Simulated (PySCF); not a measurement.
Does the answer move with the share of exact exchange?

Compound: spirohexane, C6H10.
Numbering: `[CH2:1]1[CH2:2][C:3]2([CH2:4]1)[CH2:5][CH2:6]2` (hydrogens: H7, H8 on C1; H9, H10 on C2; H11, H12 on C4; H13, H14 on C5; H15, H16 on C6)

Structure used (PBE0-D3(BJ)/def2-SVP), in Å, numbered top down from 1:
```xyz
16
C6H10 angstrom
C      1.7743   -0.2878   -0.0219
C      0.6808   -0.4127    1.0622
C     -0.3183    0.1110    0.0345
C      0.8220    0.5980   -0.8555
C     -1.5269   -0.6286   -0.4430
C     -1.6706    0.7016    0.2462
H      1.9707   -1.2511   -0.5153
H      2.7371    0.1502    0.2797
H      0.8314    0.2948    1.8935
H      0.4932   -1.4138    1.4808
H      1.0236    1.6730   -0.7205
H      0.7446    0.3864   -1.9333
H     -1.7101   -0.6730   -1.5211
H     -1.8280   -1.5275    0.1037
H     -1.9516    1.5685   -0.3596
H     -2.0710    0.7150    1.2644
```

PySCF, pcSseg-1 basis, density fitting, gas phase, PBE0-D3(BJ)/def2-SVP geometry. One functional is left out:

```
functional  exact exchange (%)  HOMO energy (eV)  LUMO energy (eV)
     B97-D                   0             -6.29              0.96
      BLYP                   0             -6.20              0.81
      BP86                   0             -6.40              0.90
       LDA                   0             -6.40              0.63
      OPBE                   0             -6.28              1.04
       PBE                   0             -6.31              0.81
     B97-2                  21             -7.33              1.68
      PBE0                  25             -7.58              1.65
  mPW1PW91                  25             -7.61              1.68
 BHandHLYP                  50             -8.77              2.32
```

Predict the row of B3LYP (20 % exact exchange) by straight lines through the other rows, and check it.

| property | line | computed | computed − line | B97-2 (21 %), for comparison |
| --- | --- | --- | --- | --- |
| HOMO energy (eV) | -7.31 | -7.38 | -0.07 | -7.33 |
| LUMO energy (eV) | 1.49 | 1.32 | -0.17 | 1.68 |

Which of these properties follows the share of exact exchange most closely, and which least?

Most closely the HOMO energy, least the LUMO energy; the correlations over the tabulated rows are HOMO energy -0.997, LUMO energy 0.974. The HOMO energy moves by -0.496 eV for every 10 %. Functionals with the same share still differ in their other parts: at 0 % BLYP and BP86 differ by 0.20 eV in it.

Timing: 11 timed runs behind this (inputs of 16 atoms) took 13 to 24 s of wall time each (median 17 s), on one thread of Arm Neoverse V1. Of these: PBE0/pcSseg-1 NMR shielding, 13 s; mPW1PW91/pcSseg-1 NMR shielding, 13 s; B97-2/pcSseg-1 NMR shielding, 14 s; B97-D/pcSseg-1 NMR shielding, 21 s; BP86/pcSseg-1 NMR shielding, 23 s; OPBE/pcSseg-1 NMR shielding, 24 s. The times give a sense of scale, and aren't a controlled comparison. The hosts were shared with other jobs, which can slow a run.
